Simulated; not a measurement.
Reaction (substitution at a C–F bond): `FCCF` + `CCO` → `CCOCCF` + H–F

Calculated with an electronic-structure code (gas phase, PBE0-D4/def2-TZVP geometries, no zero-point term in ΔE). CCSD(T)/CBS is the MP2 limit (def2-TZVPP, def2-QZVPP) plus CCSD(T) − MP2 in def2-TZVPP, frozen cores. This one scheme is used for every species. Functionals use def2-TZVPP. Each species was taken in one conformer, which may not be the lowest.

```csv
level,ΔE (kcal/mol),difference from CCSD(T)/CBS
LDA (SPW92),-3.0,1.5
B97M-V,-1.5,3.0
r2SCANh-D4,-2.1,2.4
CAM-B3LYP-D4,-2.0,2.5
ωB97X-V,-2.1,2.4
BLYP,0.7,5.2
PBE0,-1.6,2.9
HF/def2-SVP,-1.1,3.4
HF/def2-TZVPP,-0.6,3.9
CCSD/CBS(def2),-4.1,0.4
CCSD(T)/CBS,-4.5,0
```

Largest T1 diagnostic among the species: 0.011.

From r2SCAN to r2SCAN0 (25 % exact exchange), in def2-TZVPP and without D4, ΔE moves by −0.7 kcal/mol. The D4 term adds −1.7 kcal/mol with B3LYP and −1.0 kcal/mol with PBE0; it sums over pairs of atoms, weighted by their polarisabilities, and B3LYP, whose exchange is more repulsive, gets the larger term. In def2-TZVPP, CCSD(T) changes the Hartree–Fock value by −3.5 kcal/mol (the triples alone add −0.4 kcal/mol) and MP2 changes it by −4.8 kcal/mol.

B3LYP here is the variant with VWN-RPA as its local correlation; programs differ in this.

CCSD(T)/CBS has its own doubt, a few kJ/mol and more with outer-core shells, so smaller differences from it don't rank the levels.

Wall times of runs on species here (2 to 15 atoms): CCSD(T)/def2-QZVPP single point, 0.75 s on 2 threads; PBE0-D4/def2-TZVP vibrational analysis (4 runs), 1.2 s to 2.9 min each on 2 to 8 threads. They ran on Arm Neoverse V1 or Arm Neoverse V2 (where recorded). Some hosts were shared with other jobs. The program was a development build.
